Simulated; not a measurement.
The input:
Input:
```yaml
crystal:
  periodic: [false, false, false]
  atoms:
    - {symbol: N, position_ang: [0.00669643, 0.12471327, 0.03430287]}
    - {symbol: H, position_ang: [-0.85214990, -0.39082144, -0.12434158]}
    - {symbol: H, position_ang: [0.80527491, -0.48217148, -0.11577850]}
basis:
  gaussian:
    orbitals: def2-SVP
hamiltonian:
  xc: cam_b3lyp
magnetization: {spin_polarized: false, initial_magnetization: 1}
```

Task: What does this run give for the <S^2>, total energy, number of basis functions?

Result: 
* **<S^2>**: 0.750
* **total energy**: -55.7982 Eh
* **number of basis functions**: 24
